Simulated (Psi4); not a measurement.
# C5H6 (2-methyl-1-buten-3-yne) at DSD-PBEP86/def2-SVP (density fitting for correlation), part 2 of 2

Psi4 1.11.

### 3 The distorted shape at the same level

job.json reads:

```json
{
 "schema_name": "qcschema_input",
 "schema_version": 1,
 "molecule": {
  "schema_name": "qcschema_molecule",
  "schema_version": 2,
  "symbols": ["C", "C", "C", "C", "C", "H", "H", "H", "H", "H", "H"],
  "geometry": [-3.21618725, 4.35114165, 2.50915189, -2.16096418, 2.59445224, 1.5251715, -0.13795001, -0.44956585, -0.19936611, -1.35757925, -2.47459636, -1.07884464, 2.67679706, -0.15155604, -0.34563091, -4.17579018, 5.89145741, 3.37559132, -0.3305131, -4.01623493, -1.95246503, -3.39262531, -2.63390027, -0.9459969, 3.48200936, 0.07596699, 1.54296138, 3.17228325, 1.54012679, -1.42182994, 3.54153573, -1.79108242, -1.24551849],
  "molecular_charge": 0,
  "molecular_multiplicity": 1,
  "fix_symmetry": "c1"
 },
 "driver": "energy",
 "model": {
  "method": "dsd-pbep86",
  "basis": "def2-SVP"
 },
 "keywords": {
  "puream": true,
  "e_convergence": 1e-09,
  "d_convergence": 1e-08,
  "scf_type": "pk",
  "dft_radial_points": 99,
  "dft_spherical_points": 590,
  "num_frozen_docc": 5
 }
}
```

Launch:

```bash
$ psi4 --qcschema job.json -n 1 --memory 1600MB
```

stdout:

```text
Psi4 1.11 release

   => Loading Basis Set <=

    Name: DEF2-SVP
    Role: ORBITAL
    Keyword: BASIS

         ---------------------------------------------------------
                                   SCF
                              RKS Reference
                        1 Threads,   1525 MiB Core
         ---------------------------------------------------------

  ==> Geometry <==

    Molecular point group: c1
    Full point group: C1

    Geometry (in Bohr), charge = 0, multiplicity = 1:

       Center              X                  Y                   Z               Mass
    ------------   -----------------  -----------------  -----------------  -----------------
         C           -2.488890526158     3.662275091485     2.081070681024    12.000000000000
         C           -1.433667456158     1.905585681485     1.097090291024    12.000000000000
         C            0.589346713842    -1.138432408515    -0.627447318976    12.000000000000
         C           -0.630282526158    -3.163462918515    -1.506925848976    12.000000000000
         C            3.404093783842    -0.840422598515    -0.773712118976    12.000000000000
         H           -3.448493456158     5.202590851485     2.947510111024     1.007825032230
         H            0.396783623842    -4.705101488515    -2.380546238976     1.007825032230
         H           -2.665328586158    -3.322766828515    -1.374078108976     1.007825032230
         H            4.209306083842    -0.612899568515     1.114880171024     1.007825032230
         H            3.899579973842     0.851260231485    -1.849911148976     1.007825032230
         H            4.268832453842    -2.479948978515    -1.673599698976     1.007825032230

  Running in c1 symmetry.

  Rotational constants: A =      0.31525  B =      0.08872  C =      0.07013 [cm^-1]
  Rotational constants: A =   9450.90236  B =   2659.62729  C =   2102.41623 [MHz]
  Nuclear repulsion =  130.721473181229896

  Charge       = 0
  Multiplicity = 1
  Electrons    = 36
  Nalpha       = 18
  Nbeta        = 18

  ==> Algorithm <==

  SCF Algorithm Type is PK.
  DIIS enabled.
  MOM disabled.
  Fractional occupation disabled.
  Guess Type is SAD.
  Energy threshold   = 1.00e-09
  Density threshold  = 1.00e-08
  Integral threshold = 1.00e-12

  ==> Primary Basis <==

  Basis Set: DEF2-SVP
    Blend: DEF2-SVP
    Number of shells: 48
    Number of basis functions: 100
    Number of Cartesian functions: 105
    Spherical Harmonics?: true
    Max angular momentum: 2

  ==> DFT Potential <==

   => LibXC <=

    Version 7.1.2

   => Composite Functional: DSD-PBEP86 <=

    DSD-PBEP86 SCS Double Hybrid XC Functional (not dispersion corrected)

    Deriv               =              1
    GGA                 =           TRUE
    Meta                =          FALSE

    Exchange Hybrid     =           TRUE
    MP2 Hybrid          =           TRUE

   => Exchange Functionals <=

    0.2800     XC_GGA_X_PBE

   => Exact (HF) Exchange <=

    0.7200               HF

   => Correlation Functionals <=

    0.4400     XC_GGA_C_P86

   => MP2 Correlation <=

    MP2 SCS Hybrid      =           TRUE
    MP2 OS Alpha        =       0.510000
    MP2 SS Alpha        =       0.360000

   => LibXC Density Thresholds  <==

    XC_GGA_C_P86:  1.00E-15
    XC_GGA_X_PBE:  1.00E-15

   => Molecular Quadrature <=

    Radial Scheme          =       TREUTLER
    Pruning Scheme         =           NONE
    Nuclear Scheme         =       TREUTLER

    Blocking Scheme        =         OCTREE
    BS radius alpha        =              1
    Pruning alpha          =              1
    Radial Points          =             99
    Spherical Points       =            590
    Total Points           =         605507
    Total Blocks           =           4319
    Max Points             =            256
    Max Functions          =             98
    Weights Tolerance      =       1.00E-15

  ==> Integral Setup <==

  Using in-core PK algorithm.
   Calculation information:
      Number of atoms:                  11
      Number of AO shells:              48
      Number of primitives:             90
      Number of atomic orbitals:       105
      Number of basis functions:       100

      Integral cutoff                 1.00e-12
      Number of threads:                 1

  Performing in-core PK
  Using 25507550 doubles for integral storage.
  We computed 593556 shell quartets total.
  Whereas there are 692076 unique shell quartets.

  ==> DiskJK: Disk-Based J/K Matrices <==

    J tasked:                  Yes
    K tasked:                  Yes
    wK tasked:                  No
    Memory [MiB]:              762
    Schwarz Cutoff:          1E-12

  Cached 25.0% of DFT collocation blocks in 0.322 [GiB].

  Minimum eigenvalue in the overlap matrix is 1.0525562313E-03.
  Reciprocal condition number of the overlap matrix is 1.8872474779E-04.
    Using symmetric orthogonalization.

  ==> Pre-Iterations <==

  SCF Guess: Superposition of Atomic Densities via on-the-fly atomic UHF (no occupation information).

   -------------------------
    Irrep   Nso     Nmo
   -------------------------
     A        100     100
   -------------------------
    Total     100     100
   -------------------------

  ==> Iterations <==

                        Total Energy        Delta E     RMS |[F,P]|

   @RKS iter SAD:  -191.60122273523123   -1.91601e+02   0.00000e+00
   @RKS iter   1:  -192.84796071331729   -1.24674e+00   5.03103e-03 DIIS/ADIIS
   @RKS iter   2:  -192.95289744397326   -1.04937e-01   2.92888e-03 DIIS/ADIIS
   @RKS iter   3:  -192.99354539830003   -4.06480e-02   6.77008e-04 DIIS/ADIIS
   @RKS iter   4:  -192.99594299693908   -2.39760e-03   2.67991e-04 DIIS/ADIIS
   @RKS iter   5:  -192.99637543056969   -4.32434e-04   6.89438e-05 DIIS
   @RKS iter   6:  -192.99640163068659   -2.62001e-05   2.02290e-05 DIIS
   @RKS iter   7:  -192.99640545312226   -3.82244e-06   7.81041e-06 DIIS
   @RKS iter   8:  -192.99640596687203   -5.13750e-07   1.93745e-06 DIIS
   @RKS iter   9:  -192.99640602674896   -5.98769e-08   4.59799e-07 DIIS
   @RKS iter  10:  -192.99640602946883   -2.71987e-09   1.14429e-07 DIIS
   @RKS iter  11:  -192.99640602970248   -2.33655e-10   4.95229e-08 DIIS
   @RKS iter  12:  -192.99640602974355   -4.10694e-11   2.42544e-08 DIIS
   @RKS iter  13:  -192.99640602976064   -1.70814e-11   6.94677e-09 DIIS
  Energy and wave function converged.

  ==> Post-Iterations <==

   Electrons on quadrature grid:
      Ntotal   =   35.9999992818 ; deviation = -7.182e-07

    Orbital Energies [Eh]
    ---------------------

    Doubly Occupied:

       1A    -10.967471     2A    -10.891291     3A    -10.887649
       4A    -10.881119     5A    -10.849371     6A     -0.992542
       7A     -0.897741     8A     -0.871934     9A     -0.680502
      10A     -0.639853    11A     -0.589259    12A     -0.562114
      13A     -0.542201    14A     -0.499418    15A     -0.427382
      16A     -0.371918    17A     -0.351668    18A     -0.343345

    Virtual:

      19A      0.045355    20A      0.080185    21A      0.139898
      22A      0.152097    23A      0.170758    24A      0.184186
      25A      0.192044    26A      0.213361    27A      0.229377
      28A      0.232429    29A      0.327070    30A      0.380985
      31A      0.431220    32A      0.483919    33A      0.504360
      34A      0.541980    35A      0.542630    36A      0.600134
      37A      0.607884    38A      0.661915    39A      0.670894
      40A      0.689142    41A      0.731748    42A      0.733926
      43A      0.767236    44A      0.784851    45A      0.789858
      46A      0.802885    47A      0.814796    48A      0.816694
      49A      0.837911    50A      0.845820    51A      0.901770
      52A      0.939587    53A      0.996352    54A      1.043174
      55A      1.232713    56A      1.261481    57A      1.279147
      58A      1.329864    59A      1.348251    60A      1.467234
      61A      1.524082    62A      1.574119    63A      1.607486
      64A      1.686468    65A      1.727598    66A      1.728908
      67A      1.762060    68A      1.769959    69A      1.807150
      70A      1.853060    71A      1.921934    72A      1.955838
      73A      1.973411    74A      2.020429    75A      2.028172
      76A      2.036965    77A      2.049204    78A      2.139956
      79A      2.151376    80A      2.156200    81A      2.255790
      82A      2.286401    83A      2.293645    84A      2.433983
      85A      2.449933    86A      2.478023    87A      2.521470
      88A      2.698159    89A      2.720572    90A      2.786136
      91A      2.868776    92A      2.938940    93A      2.942382
      94A      2.962089    95A      2.987593    96A      3.111654
      97A      3.138396    98A      3.219382    99A      3.355204
     100A      3.861196

    Final Occupation by Irrep:
              A
    DOCC [    18 ]
    NA   [    18 ]
    NB   [    18 ]

  @RKS Final Energy:  -192.99640602976064

   => Energetics <=

    Nuclear Repulsion Energy =            130.7214731812298965
    One-Electron Energy =                -517.0155571932948533
    Two-Electron Energy =                 201.5735668333685737
    DFT Exchange-Correlation Energy =      -8.2758888510642503
    Empirical Dispersion Energy =           0.0000000000000000
    VV10 Nonlocal Energy =                  0.0000000000000000
    Total Energy =                       -192.9964060297606352

Computation Completed

Properties will be evaluated at   0.000000,   0.000000,   0.000000 [a0]

Properties computed using the SCF density matrix

 Multipole Moments:

 ------------------------------------------------------------------------------------
     Multipole            Electronic (a.u.)      Nuclear  (a.u.)        Total (a.u.)
 ------------------------------------------------------------------------------------

 L = 1.  Multiply by 2.5417464519 to convert [e a0] to [Debye]
 Dipole X            :         -2.7467452            3.3042800            0.5575349
 Dipole Y            :          1.8828991           -2.5136087           -0.6307096
 Dipole Z            :          1.2233742           -1.5952908           -0.3719166
 Magnitude           :                                                    0.9203052

 ------------------------------------------------------------------------------------

	total time  =         34 seconds =       0.57 minutes

   => Loading Basis Set <=

    Name: (DEF2-SVP AUX)
    Role: RIFIT
    Keyword: DF_BASIS_MP2

	 --------------------------------------------------------
	                          DF-MP2
	      2nd-Order Density-Fitted Moller-Plesset Theory
	              RMP2 Wavefunction,   1 Threads

	 --------------------------------------------------------

   => Auxiliary Basis Set <=

  Basis Set: (DEF2-SVP AUX)
    Blend: DEF2-SVP-RI
    Number of shells: 116
    Number of basis functions: 324
    Number of Cartesian functions: 365
    Spherical Harmonics?: true
    Max angular momentum: 3

	 --------------------------------------------------------
	                 NBF =   100, NAUX =   324
	 --------------------------------------------------------
	   CLASS    FOCC     OCC    AOCC    AVIR     VIR    FVIR
	   PAIRS       5      18      13      82      82       0
	 --------------------------------------------------------

	-----------------------------------------------------------
	 ==================> DF-MP2 Energies <====================
	-----------------------------------------------------------
	 Reference Energy          =    -192.9964060297606352 [Eh]
	 Singles Energy            =      -0.0000000000000000 [Eh]
	 Same-Spin Energy          =      -0.1787026075749152 [Eh]
	 Opposite-Spin Energy      =      -0.5757750532204793 [Eh]
	 Correlation Energy        =      -0.7544776607953945 [Eh]
	 Total Energy              =    -193.7508836905560372 [Eh]
	-----------------------------------------------------------
	 ================> DF-SCS-MP2 Energies <==================
	-----------------------------------------------------------
	 SCS Same-Spin Scale       =       0.3600000000000000 [-]
	 SCS Opposite-Spin Scale   =       0.5100000000000000 [-]
	 SCS Same-Spin Energy      =      -0.0643329387269695 [Eh]
	 SCS Opposite-Spin Energy  =      -0.2936452771424444 [Eh]
	 SCS Correlation Energy    =      -0.7504975997228802 [Eh]
	 SCS Total Energy          =    -193.7469036294835121 [Eh]
	-----------------------------------------------------------

    DSD-PBEP86 Energy Summary
    -------------------------
    DFT Reference Energy                  =  -192.9964060297606352
    Scaled MP2 Correlation                =    -0.3579782158694139
    @Final double-hybrid DFT total energy =  -193.3543842456300581

	total time  =          1 seconds =       0.02 minutes

    Psi4 run time: 0:00:35.21
```

The result, in JSON:

```text
{
 "driver": "energy",
 "model": {
  "method": "dsd-pbep86",
  "basis": "def2-SVP"
 },
 "success": true,
 "return_result": -193.35438424563006,
 "properties": {
  "calcinfo_nbasis": 100,
  "calcinfo_nmo": 100,
  "calcinfo_nalpha": 18,
  "calcinfo_nbeta": 18,
  "calcinfo_natom": 11,
  "nuclear_repulsion_energy": 130.7214731812299,
  "return_energy": -193.35438424563006,
  "scf_one_electron_energy": -517.0155571932949,
  "scf_two_electron_energy": 201.57356683336857,
  "scf_xc_energy": -8.27588885106425,
  "scf_dipole_moment": [0.5575348560725839, -0.6307095692169926, -0.3719166055196237],
  "scf_total_energy": -192.99640602976064,
  "scf_iterations": 13
 }
}
```

It took 37 s on 1 thread of Intel Xeon at 2.70GHz, shared host; peak memory 0.78 GiB.

### 4 Results

What follows sums up all 2 parts.

At DSD-PBEP86/def2-SVP (density fitting for correlation), 5 core orbitals frozen:

| quantity | value |
| --- | --- |
| first shape: total energy | -193.47040 Eh |
| first shape: HOMO energy (SCF part's orbitals) | -8.47 eV |
| first shape: LUMO energy (SCF part's orbitals) | 1.74 eV |
| first shape: HOMO–LUMO gap (SCF part's orbitals) | 10.21 eV |
| distorted shape: total energy | -193.35438 Eh |
| distorted shape: HOMO energy (SCF part's orbitals) | -9.34 eV |
| distorted shape: LUMO energy (SCF part's orbitals) | 1.23 eV |
| distorted shape: HOMO–LUMO gap (SCF part's orbitals) | 10.58 eV |
| energy change with the C2–C3 bond stretched from 1.426 to 2.139 Å | 3.157 eV |

With the C2–C3 bond stretched from 1.426 to 2.139 Å the energy rises by 3.16 eV (73 kcal/mol). The first shape isn't relaxed at this level, so the change isn't measured from a minimum.
